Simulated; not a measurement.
# CH5BO (built from SMILES BOC): search for a transition state

Is there a first-order saddle for this β-hydrogen elimination, which should form B1–H4 and break B1–O2, C3–H4, and which two structures does it connect?

Method: PBE0-D4, def2-SVP first, then def2-TZVP; program: unnamed code, Gaussian basis.

115 further runs of the same task are left out: 1 that didn't finish, 114 set aside as unsound or not needed.

### Step 1. Starting geometry

The guess: 8 atoms, charge 0, spin multiplicity 1.

Atoms are counted from 1 here; the program's logs count them from 0.

Bond lengths: B1–H5 1.159 Å, B1–H6 1.159 Å, O2–C3 1.328 Å, C3–H7 1.098 Å, C3–H8 1.098 Å. Angles: H5–B1–H6 130.7°, O2–C3–H7 115.7°, O2–C3–H8 115.4°, H7–C3–H8 112.9°.

As a file:

```mol
CH5BO
  3D, bonds by distance, orders not assigned

  8  5  0  0  0  0  0  0  0  0999 V2000
   -1.0351    0.0230    0.2309 B   0  0
   -0.0280   -0.8433   -0.8929 O   0  0
    0.8712   -0.0919   -0.2682 C   0  0
    0.2371    0.7100    0.6783 H   0  0
   -1.6381    0.8329   -0.3371 H   0  0
   -1.3415   -0.6743    1.1042 H   0  0
    1.3525    0.6817   -0.8805 H   0  0
    1.5819   -0.6379    0.3653 H   0  0
  1  5  8  0
  1  6  8  0
  2  3  8  0
  3  7  8  0
  3  8  8  0
M  END
```

Distances that are to change: B1–H4 1.51 Å, B1–O2 1.74 Å, C3–H4 1.39 Å.

### Step 2. Constrained relaxation of the guess

hold/in.yaml

```yaml
crystal:
  periodic: [false, false, false]
  atoms:
    - {symbol: B, position_ang: [-1.035100, 0.023000, 0.230900]}
    - {symbol: O, position_ang: [-0.028000, -0.843300, -0.892900]}
    - {symbol: C, position_ang: [0.871200, -0.091900, -0.268200]}
    - {symbol: H, position_ang: [0.237100, 0.710000, 0.678300]}
    - {symbol: H, position_ang: [-1.638100, 0.832900, -0.337100]}
    - {symbol: H, position_ang: [-1.341500, -0.674300, 1.104200]}
    - {symbol: H, position_ang: [1.352500, 0.681700, -0.880500]}
    - {symbol: H, position_ang: [1.581900, -0.637900, 0.365300]}
basis:
  gaussian: {orbitals: def2-SVP}
hamiltonian: {xc: pbe0, dispersion: d4}
relax: {f_tol: 0.08, max_steps: 120, escape_saddle: false, constraints: [{distance: [0, 3]}, {distance: [0, 1]}, {distance: [2, 3]}]}
```

The run is started by

```console
$ dft run in.yaml --threads 2 --pin off --events-out ev --progress --plain --max-ram 4352MiB
```

The runs that follow: Force constants to start from; Saddle search in the small basis; Saddle search in triple zeta; Vibrations at the point found; Relaxing after a step of 0.30 Å one way along the mode; Relaxing after a step of 0.30 Å the other way along the mode.

What does the calculation give? Wanted: imaginary mode; barrier from the start side; barrier from the end side; energy of the step; pairs that change; zero-point energy at the saddle.

**Answer**, as computed:

```
                       quantity                                       value
                 imaginary mode                                   451i cm⁻¹
    barrier from the start side                                249.8 kJ/mol
      barrier from the end side                                 58.6 kJ/mol
             energy of the step                               +191.2 kJ/mol
              pairs that change  B1–H4 formed, B1–O2 loosened, C3–H4 broken
zero-point energy at the saddle                                    1.587 eV
```

**Reading.** One imaginary mode, 451i cm⁻¹, makes this a first-order saddle. The two relaxations end on the structures that were planned. A bond meant to break is only loosened at the end: the products stay bound as an adduct. At PBE0-D4/def2-TZVP the electronic barrier is 249.8 kJ/mol, about 101 kT at 298 K, and the step runs 191.2 kJ/mol uphill. A step off the saddle overshot and began above it in energy, so the link to its end is likely but not proven. Lower complexes than these ends may exist.

Cost: 122 of the runs behind this (inputs of 4 to 8 atoms) needed 0.1 to 45 s of wall time each (median 1.2 s), on 2 threads of Arm Neoverse V2. For example: PBE0-D4/def2-SVP (5 runs, 8 atoms), 0.5 to 27 s each; PBE0-D4/def2-TZVPP (5 runs, 4 to 8 atoms), 0.25 to 1.4 s each; PBE0-D4/def2-TZVP relaxation (2 runs, 4 atoms), 1.2 to 3.3 s each; PBE0-D4/def2-TZVP (2 runs, 8 atoms), 20 to 43 s each; PBE0-D4/def2-TZVP vibrational analysis (5 runs, 4 to 8 atoms), 1.2 to 45 s each. This isn't a like-for-like benchmark. The hosts were shared, so the times are rough. The program was a development build.
